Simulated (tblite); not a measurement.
Species: C4H6NO (doublet state).
Z-matrix (Å and degrees, GFN2-xTB geometry), rows numbered from 1:
```
C 
C   1  1.4839
C   2  1.3308  1  124.45
C   3  1.4593  2  122.34  1  -179.99
N   4  1.3034  3  119.03  2   179.79
O   4  1.2491  3  126.30  2    -0.17
H   1  1.0897  2  109.90  3   121.09
H   1  1.0868  2  111.32  3     0.04
H   1  1.0897  2  109.87  3  -120.98
H   2  1.0828  1  116.48  3  -179.97
H   3  1.0795  2  122.76  1     0.00
H   5  1.0122  4  117.37  3  -179.97
```

All values are computed: GFN2-xTB (tblite) harmonic vibrations without scaling, gas phase. Against measured fundamentals such values can be off by several per cent, at times by over 20. One conformer, not necessarily the lowest. Open shells enter through the occupations alone, without spin polarisation, and single modes of such species can be off by tens of per cent.

Question: How many normal modes are there?

Answer: 12 atoms, non-linear: 3N − 6 = 30.

Question: What is the point group of the computed structure, and how do the modes divide by symmetry?

Answer: Cs. The vibrations span 20 a′ + 10 a″.

Question: How many distinct wavenumbers does the calculation give?

Answer: 30: Cs has no degenerate species.

Question: How many fundamentals are allowed in the infrared by symmetry?

Answer: 30 of 30: in Cs every mode is allowed. All fundamentals are allowed in the Raman spectrum.

Question: What thermal excitation has the softest real mode at 77 K?

Answer: 94.6 cm⁻¹ is a vibrational temperature θ of 136 K. The population of v = 1 over v = 0 is exp(−θ/T) = 0.17, and the mean quantum number is 0.21.

Cost: the GFN2-xTB harmonic vibrations run behind this (12 atoms in its input) took 0.24 s of wall time on one thread of Arm Neoverse V1, with a peak memory of 0.17 GiB. The host was shared with other jobs, which can slow a run.
